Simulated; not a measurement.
# Band gap of cubic perovskite KNbO₃ (cubic high-temperature phase) at several levels of theory

No measured value is used here.

```tsv
level (code)	value (eV)	cell (Å³/atom)
LDA+SOC	1.41 (indirect)	12.99
BLYP	1.59	12.99
PBE+SOC	1.50 (indirect)	12.99
PBEsol+SOC	1.44 (indirect)	12.99
PBEsol-D3(BJ)	[?]	12.47
r²SCAN-D4	1.96	12.71
B3LYP (VWN-RPA form)	3.16	12.99
dielectric-dependent PBE hybrid	2.73	12.99
PBE0+SOC	[?]	12.99
r²SCAN0	[?]	12.99
Hartree–Fock	10.96	12.99
```

**Question.** Complete the blanks.

**Answer.** 
- PBEsol-D3(BJ), value (eV): 1.56
- PBE0+SOC, value (eV): 3.47 (indirect)
- r²SCAN0, value (eV): 3.82

Computed values are for a static lattice. Levels without +SOC have no spin–orbit coupling; where heavier elements are present it shifts gaps, mostly down, and can invert bands.  PBEsol-D3(BJ), r²SCAN-D4: the relaxation could not lower the start's symmetry, so the cell can be a saddle point above a distorted one. Values are at the measured cell; PBEsol-D3(BJ) at the level's own equilibrium cell; r²SCAN-D4 at the level's own relaxed cell. Cutoffs and k meshes differ between the levels. The program's density-functional and Hartree–Fock values are scalar-relativistic unless marked +SOC, with PAW data made under PBE.
